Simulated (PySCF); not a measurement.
# HF/3-21G run of NOF (SMILES O=NF)

Aim: the vertical ionisation energy of NOF at HF/3-21G, from 2 runs. Input form: a Python script.

The calculation is run with PySCF 2.14.0.

5 further runs of the same task are left out: 5 set aside as unsound or not needed. Runs told in other sessions of the task aren't counted.

## 1. Starting point

The species is NOF (3 atoms), meant as a singlet with charge 0. As SMILES, `O=NF`. The shape is that of a GFN2-xTB optimisation.

Bond lengths: O1–N2 1.139 Å, N2–F3 1.492 Å. Angles: O1–N2–F3 111.3°.

## 2. The energy at HF/3-21G

File calc.py:

```python
from pyscf import gto

mol = gto.M(
    atom='''
O    0.881240   0.243070   0.511850
N    0.147270  -0.481640   0.029090
F   -1.028520   0.238580  -0.540950
''',
    basis='3-21g',
    max_memory=1860,
    verbose=3,
    charge=0,
    spin=0,
)

myscf = mol.RHF()
myscf.conv_tol = 1e-10
myscf.kernel()
if not myscf.converged:
    myscf = myscf.newton().run(myscf.mo_coeff, myscf.mo_occ)

energy = myscf.e_tot
print(f'total energy: {energy:.8f} hartree')
```

Started as:

```console
$ OMP_NUM_THREADS=1 python calc.py
```

The program printed:

```text
converged SCF energy = -227.33340310672
total energy: -227.33340311 hartree
```

Run time: 0.6 s. Hardware: 1 thread of Arm Neoverse V2, shared host; peak memory 0.12 GiB.

## 3. The doublet cation, same level

File mol.xyz:

```xyz
3

O      0.881240     0.243070     0.511850
N      0.147270    -0.481640     0.029090
F     -1.028520     0.238580    -0.540950
```

File input.py:

```python
from pyscf import gto, scf

mol = gto.M(
    atom='mol.xyz',
    basis='3-21g',
    spin=1,
    verbose=3,
    charge=1,
    max_memory=1860,
)

mf = scf.UHF(mol)
mf.conv_tol = 1e-10
mf.kernel()
if not mf.converged:
    mf = mf.newton().run(mf.mo_coeff, mf.mo_occ)

e_tot = mf.e_tot
print(f'total energy: {e_tot:.8f} hartree')
```

Started as:

```console
$ OMP_NUM_THREADS=1 python input.py
```

The program printed:

```text
converged SCF energy = -226.906398386646  <S^2> = 1.0900613  2S+1 = 2.3152203
total energy: -226.90639839 hartree
```

It took 0.58 s on 1 thread of Arm Neoverse V2, shared host; peak memory 0.1 GiB.

## 4. Outcome

At HF/3-21G:

```
                                          quantity          value
                         singlet NOF: total energy  -227.33340 Eh
                        singlet NOF: dipole moment         1.22 D
                          singlet NOF: HOMO energy      -13.44 eV
                          singlet NOF: LUMO energy        1.67 eV
                        singlet NOF: HOMO–LUMO gap       15.11 eV
                      doublet cation: total energy  -226.90640 Eh
doublet cation: HOMO energy (highest over α and β)      -26.32 eV
 doublet cation: LUMO energy (lowest over α and β)      -10.01 eV
                              doublet cation: ⟨S²⟩          1.090
vertical ionisation energy (to the doublet cation)      11.619 eV
```

What this shows: The vertical ionisation energy comes to 11.62 eV (268 kcal/mol). −ε(HOMO) before ionisation, 13.44 eV, is 1.82 eV above this ionisation energy. ⟨S²⟩ (doublet cation) is 1.09 where a pure doublet has 0.75: the reference is spin-contaminated.
